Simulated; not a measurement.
Stretching the S1–H2 bond in SH (multiplicity 2 held). Energies count from the point at 1.347 Å.


R- and RO- levels are restricted; in cc, def2 and unpolarised 6-31G sets they are followed outwards from rest. U- levels take the lowest unrestricted solution at each point, which mixes spins at long bonds. Active spaces are followed from rest. Levels need not reach the same state.

Frozen-core correlation.

Codes used: unnamed code (Gaussian basis) for Hartree–Fock, density functionals and correlated methods. Each number belongs to the level named beside it.

Energies in kJ/mol.

| R (Å) | U-HF/cc-pV(T+d)Z | RO-B3LYP/cc-pV(T+d)Z | U-wB97X-V/cc-pV(T+d)Z | RO-MP2/cc-pV(T+d)Z | FIC-MRCISD on CASSCF(7,5)/cc-pV(T+d)Z | FIC-MRCISD+Q on CASSCF(7,5)/cc-pV(T+d)Z |
|---|---|---|---|---|---|---|
| 1.078 | 141 | 147 | ? | 143 | 145 | 146 |
| 1.213 | 23 | 28 | 27 | 25 | 26 | 27 |
| 1.347 | 0 | 0 | 0 | 0 | 0 | 0 |
| 1.482 | 25 | 18 | ? | 22 | 20 | 20 |
| 1.617 | 73 | 58 | 64 | 67 | 60 | 60 |
| 1.819 | 156 | 134 | 147 | 150 | 133 | 134 |
| 2.021 | 207 | 210 | 230 | 232 | 202 | 203 |
| 2.358 | 240 | 321 | ? | 350 | 284 | 286 |
| 2.695 | 250 | 406 | 352 | 434 | 325 | 328 |
| 3.099 | 253 | 477 | 365 | 492 | 342 | 346 |
| 3.638 | 254 | 534 | 370 | 512 | 348 | 352 |
| 4.312 | 254 | 570 | 371 | 474 | 349 | 353 |
| 5.389 | 254 | 593 | 371 | 347 | 349 | 354 |

Problem. What belongs in the gaps?

Solution. 
- 2.358, U-wB97X-V/cc-pV(T+d)Z: 320
- 1.078, U-wB97X-V/cc-pV(T+d)Z: 148
- 1.482, U-wB97X-V/cc-pV(T+d)Z: 20

Doubts at one or more of the structures used: a spin-contaminated determinant (U-HF/cc-pV(T+d)Z, U-wB97X-V/cc-pV(T+d)Z); a restricted determinant that unrestricted orbitals would lower (RO-B3LYP/cc-pV(T+d)Z, RO-MP2/cc-pV(T+d)Z).

The program is a quantum-chemistry and plane-wave code.
